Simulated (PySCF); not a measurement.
Point groups of optimised structures. Method used: PBE0/pcSseg-1 in PySCF (dipole) on a GFN2-xTB geometry, gas phase. The symmetry is that of the one conformer found, every atom within 0.08 Å of its image; none is proved a minimum here.

Q: `C=[Si]` (methylidenesilylene) [singlet]: symmetry, top, dipole?

A: C2v; near-prolate asymmetric top; symmetry number 2; 4 operations, which sort the 4 atoms into 3 sets; dipole 0.12 D, along a, the twofold axis.

Q: Point group, rotor type and polarity of `[CH3:1][CH:2]([CH3:3])[n:4]1[n:5][c:6]([F:7])[cH:8][c:9]1[SiH3:10]` with C1–C2–N4–N5 -61°, H–Si10–C9–C8 0° (nearest H)?

A: Cs; asymmetric top; symmetry number 1; 2 operations, which sort the 21 atoms into 16 sets; dipole 3.37 D, in the ab plane, which is the mirror; A, B, C = 1234, 1013, 636.2 MHz; heavy atoms equivalent by symmetry: C1/C3.

Q: `[CH2:1]=[CH:2][P:3]([CH3:4])[N:5]([CH2:6][CH3:7])[CH2:8][CH3:9]` with C1–C2–P3–C4 113°, C2–P3–N5–C6 65°, P3–N5–C6–C7 -139°, P3–N5–C8–C9 -57°: symmetry, top, dipole?

A: C1; asymmetric top; symmetry number 1; this conformer is chiral (no improper operation); dipole 0.68 D; A, B, C = 1635, 1083, 771.1 MHz.

Q: What symmetry has `[CH2:1]=[CH:2][CH2:3][PH:4][C:5]1=[CH:6][CH2:7][CH2:8][CH2:9]1` with C1–C2–C3–P4 113°, C2–C3–P4–C5 -168°, C3–P4–C5–C6 119°, C5–C6–C7–C8 -14°, C6–C7–C8–C9 21°, C7–C8–C9–C5 -21°, P4–C5–C9–C8 -163°?

A: C1; near-prolate asymmetric top; symmetry number 1; this conformer is chiral (no improper operation); dipole 1.36 D; A, B, C = 3591, 610.1, 597.6 MHz.

Q: What symmetry has `[CH2:1]=[P:2]1([C:3]2=[CH:4][CH2:5][CH2:6][CH2:7]2)[CH2:8][CH2:9]1` with C1–P2–C3–C4 8°, C3–C4–C5–C6 -13°, C4–C5–C6–C7 20°, C5–C6–C7–C3 -21°, C1–P2–C8–C9 102°?

A: C1; asymmetric top; symmetry number 1; this conformer is chiral (no improper operation); dipole 3.87 D.

Q: What symmetry has `[CH3:1][C:2]1=[CH:3][O:4][C:5]([C:6]#[N:7])=[CH:8][O:9]1` with H–C1–C2–C3 0° (nearest H)?

A: Cs; near-prolate asymmetric top; symmetry number 1; 2 operations, which sort the 14 atoms into 13 sets; dipole 5.01 D, in the ab plane, which is the mirror; A, B, C = 5423, 1035, 873.6 MHz; heavy atoms equivalent by symmetry: none.

Q: Point group, rotor type and polarity of `[CH2:1]=[C:2]([C:3](=[O:4])[OH:5])[C:6]([F:7])([Cl:8])[Cl:9]` with C1–C2–C3–O4 180°, C2–C3–O5–H 180°, C1–C2–C6–F7 -1°?

A: Cs; asymmetric top; symmetry number 1; 2 operations, which sort the 12 atoms into 11 sets; dipole 3.64 D.

Timing: 7 timed runs behind this (PBE0/pcSseg-1 NMR shielding; inputs of 4 to 25 atoms) took 1.9 s to 3 min of wall time each (median 40 s), on one thread of Arm Neoverse V1 or Arm Neoverse V2 (where recorded). Some hosts were shared with other jobs.
